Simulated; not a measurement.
A nudged elastic band was laid between two geometries of C₃H₅FO (10 atoms, charge 0, multiplicity 1).

Method: RKS PBE-D4/6-31G*.

- movable images: 5
- climbing image: yes
- spring: 5.0 eV/Å²
- optimiser: quadratic models (default)
- start path: through a guess of the saddle point
- force threshold: 0.05 eV/Å
- iteration limit: 60
- end points: relaxed

Image 0:

```xyz
10
Properties=species:S:1:pos:R:3
C 0.981 -0.325 0.710
C -0.210 -0.614 -0.142
F -0.452 -1.955 -0.287
C -1.046 0.239 -0.765
O -0.993 1.611 -0.761
H 1.898 -0.766 0.277
H 1.157 0.759 0.827
H 0.857 -0.752 1.722
H -1.883 -0.136 -1.360
H -0.226 1.888 -0.218
```

Image 6:

```xyz
10
Properties=species:S:1:pos:R:3
C 1.056 -0.408 0.635
C -0.240 -0.880 0.062
F -0.431 -2.232 0.263
C -1.280 -0.322 -0.607
O -0.718 1.482 -0.711
H 1.899 -0.959 0.178
H 1.202 0.668 0.465
H 1.089 -0.605 1.722
H -0.911 1.456 -1.675
H -1.583 1.749 -0.328
```

(1) What changes between the two ends?

(2) What energy profile does the band end with?

(3) What is the geometry of the highest image?

## Answers

(1) Bonds broken: C4–H9. Bonds formed: O5–H9. C3H5FO becomes C3H3F + H2O.

(2) The run converged. The highest image is number 5 of 0 to 6, 3.67 eV above the first end and 0.09 eV above the last; the last end lies 3.58 eV above the first. The profile has 2 maxima (images 1, 5) with wells between them (image 2): this band takes more than one step, which may be the mechanism or a detour left from its start path. Neighbouring images differ by up to 1.9 eV, so the band resolves the path poorly. A vibrational analysis at the climbing image gives one clearly imaginary mode, 679i cm⁻¹: a first-order saddle point. The orbitals stay closed-shell, which can raise the energy where a bond breaks towards radicals; this wasn't checked here.

```
image  path coordinate (Å)  energy (eV)  C4–H9 (Å)  O5–H9 (Å)
    0                 0.00         0.00       1.09       2.05
    1                 0.68         0.10       1.10       2.09
    2                 1.37         0.07       1.10       2.14
    3                 2.05         0.09       1.09       2.10
    4                 2.74         1.75       1.09       1.67
    5                 3.42         3.67       1.43       1.09
    6                 4.33         3.58       2.11       0.98
```

(3) 
```xyz
10
Properties=species:S:1:pos:R:3
C 1.023 -0.378 0.659
C -0.198 -0.870 -0.040
F -0.392 -2.221 0.099
C -1.158 -0.268 -0.767
O -0.647 1.589 -0.875
H 1.910 -0.917 0.281
H 1.163 0.698 0.490
H 0.953 -0.577 1.744
H -1.344 0.977 -1.438
H -1.227 1.917 -0.150
```

Time of the run: 78 s on 2 threads of Intel(R) Xeon(R) 6975P-C (Granite Rapids), on a shared host, peak memory 0.18 GiB.
